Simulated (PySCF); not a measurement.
**CH3B (SMILES B[CH]): UB3LYP/STO-3G**

Aim: the energy change on altering one bond length of CH3B at UB3LYP/STO-3G, from 2 runs. Input form: a Python script.

The results are computed with PySCF 2.14.0.

8 further runs of the same task are left out: 8 set aside as unsound or not needed.

**1. The molecule**

CH3B: 5 atoms, total charge 0, spin state triplet. SMILES: `B[CH]`. The shape is that of a GFN2-xTB optimisation.

Bond lengths: B1–C2 1.463 Å, B1–H3 1.182 Å, B1–H4 1.174 Å, C2–H5 1.068 Å. Angles: B1–C2–H5 150.8°, C2–B1–H3 120.4°, C2–B1–H4 121.9°, H3–B1–H4 117.7°.

**2. The energy at UB3LYP/STO-3G**

File input.py:

```python
# B[CH]
from pyscf import gto, dft

system = gto.M(
    atom='''
B       -0.352450      -0.401400      -0.071360
C        0.507540       0.779550      -0.141970
H       -0.308550      -1.118250       0.866820
H       -1.104620      -0.672740      -0.931370
H        1.258080       1.412850       0.277880
''',
    charge=0,
    max_memory=1860,
    spin=2,
    basis='sto-3g',
    verbose=3,
)

mf = dft.UKS(system)
mf.xc = 'b3lyp'
mf.grids.level = 5
mf.conv_tol = 1e-10
mf.kernel()
if not mf.converged:
    mf = mf.newton().run(mf.mo_coeff, mf.mo_occ)

e_final = mf.e_tot
print('E = %.10f Eh' % e_final)
```

Started as:

```bash
OMP_NUM_THREADS=1 python input.py
```

Output:

```text
WARN: HOMO -0.11399159658959 >= LUMO -0.181338856449186

converged SCF energy = -63.8094567205302  <S^2> = 2.0049375  2S+1 = 3.0032898
E = -63.8094567205 Eh
```

It took 2.6 s on 1 thread of Arm Neoverse V2, shared host; peak memory 0.18 GiB.

**3. The distorted shape**

File job.py:

```python
from pyscf import gto, dft

system = gto.M(
    atom=[
    ('B', (0.249314, -0.184318, 0.616680)),
    ('C', (1.109304, 0.996632, 0.546070)),
    ('H', (0.293214, -0.901168, 1.554860)),
    ('H', (-1.104620, -0.672740, -0.931370)),
    ('H', (1.859844, 1.629932, 0.965920)),
],
    basis='sto-3g',
    charge=0,
    spin=2,
    max_memory=1860,
    verbose=3,
)

ks = dft.UKS(system, xc='b3lyp')
ks.conv_tol = 1e-10
ks.grids.level = 5
ks.kernel()
if not ks.converged:
    ks = ks.newton().run(ks.mo_coeff, ks.mo_occ)

energy = ks.e_tot
print('E = %.10f Eh' % energy)
```

Started as:

```bash
OMP_NUM_THREADS=1 python job.py
```

Output:

```text
WARN: HOMO -0.122923269493994 >= LUMO -0.177194159038033

converged SCF energy = -63.658556462261  <S^2> = 2.154353  2S+1 = 3.1011952
E = -63.6585564623 Eh
```

It took 6.6 s on 1 thread of Arm Neoverse V2, shared host; peak memory 0.18 GiB.

**4. Results**

At UB3LYP/STO-3G:

| quantity | value |
| --- | --- |
| first shape: total energy | -63.80946 Eh |
| first shape: dipole moment | 1.16 D |
| first shape: HOMO energy (highest over α and β) | -4.56 eV |
| first shape: LUMO energy (lowest over α and β) | -1.40 eV |
| first shape: ⟨S²⟩ | 2.005 |
| distorted shape: total energy | -63.65856 Eh |
| distorted shape: dipole moment | 1.41 D |
| distorted shape: HOMO energy (highest over α and β) | -4.52 eV |
| distorted shape: LUMO energy (lowest over α and β) | -1.51 eV |
| distorted shape: ⟨S²⟩ | 2.154 |
| energy change with the B1–H4 bond stretched from 1.174 to 2.114 Å | 4.106 eV |

What this shows: With the B1–H4 bond stretched from 1.174 to 2.114 Å the energy rises by 4.11 eV (95 kcal/mol). The first shape isn't relaxed at this level, so the change isn't measured from a minimum. The minimal basis adds a large error of its own. ⟨S²⟩ (distorted shape) is 2.15 where a pure triplet has 2.00: the reference is spin-contaminated.
